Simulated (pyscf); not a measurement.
# Routes from H₃Si–AsH₂ (SMILES [SiH3][AsH2]) + SiH₄ (SMILES [SiH4])

The four-centre exchange breaks two bonds and forms two; the multi-bond step breaks three and forms three. Each was searched with GFN2-xTB (tblite) first. Structures and frequencies: ωB97X-D3(BJ)/def2-SVP in PySCF. Energies: ωB97M-D3(BJ)/def2-TZVP, kcal/mol, from the separated reactants, singlet surface; ΔG‡ with ideal gas, 1 atm, RRHO with modes under 100 cm⁻¹ raised to 100, one conformer, R ln 2 for chiral ones without a mode under 150 cm⁻¹.

```csv
products,type,ΔE‡,ΔE,ΔG‡ 298 K,ΔG‡ 900 K,ν‡ (cm⁻¹)
H₃Si–AsH–SiH₃ + H₂,four-centre exchange,61.5,-2.5,70.3,88.7,1451i
H₃Si–SiH₂–AsH₂ + H₂,multi-bond step,74.8,+4.9,82.4,102.4,1345i
```

Plain bond fissions and candidates not yet searched are not listed, and one of them may be faster. Each barrier is that of the saddle found; lower ones may exist. Elements up to Kr have no core potential and no relativistic terms here.
